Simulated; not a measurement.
C3H6, SMILES `C[C]C` (charge 0, multiplicity 3).

Z-matrix (Å, degrees):
```
C
C 1 1.4631
H 2 1.0929 1 111.49
H 2 1.1014 3 107.06 1 -122.77
H 2 1.1014 3 107.06 4 -114.47
C 1 1.4631 2 133.44 3 179.93
H 6 1.0929 1 111.49 2 179.93
H 6 1.1014 7 107.06 1 -122.77
H 6 1.1014 7 107.06 8 -114.47
```
Charge 0, spin multiplicity 3.

Problem. Give the CASSCF energy and the corrected energy for frozen-core SC-NEVPT2@CASSCF(2e,2o)/cc-pVTZ // B3LYP-D3(BJ)/def2-TZVP.

Solution. 
- CASSCF energy: -117.0396 Ha (equal to the ROHF energy, since a triplet with two electrons in two orbitals is a single configuration)
- corrected energy: -117.5084 Ha
